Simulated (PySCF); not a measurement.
```xyz
10

C      2.0470    -0.1994    -0.0642
C      0.5978    -0.0582    -0.0707
C     -0.5978     0.0582    -0.0761
C     -2.0470     0.1994    -0.0826
H      2.3504    -1.1245     0.4312
H      2.5212     0.6317     0.4627
H      2.4453    -0.2198    -1.0811
H     -2.4789    -0.2144    -0.9967
H     -2.4974    -0.3227     0.7646
H     -2.3407     1.2497    -0.0211
```

Charge 0, multiplicity 1.

Give the Mulliken and meta-Löwdin atomic charges from B3LYP-D3(BJ)/def2-TZVP run with PySCF.


```tsv
atom	Mulliken (e)	meta-Löwdin (e)
C1	-0.39	-0.33
C2	-0.02	-0.07
C3	-0.02	-0.07
C4	-0.39	-0.33
H5	0.14	0.13
H6	0.14	0.13
H7	0.14	0.13
H8	0.14	0.13
H9	0.14	0.13
H10	0.14	0.13
```
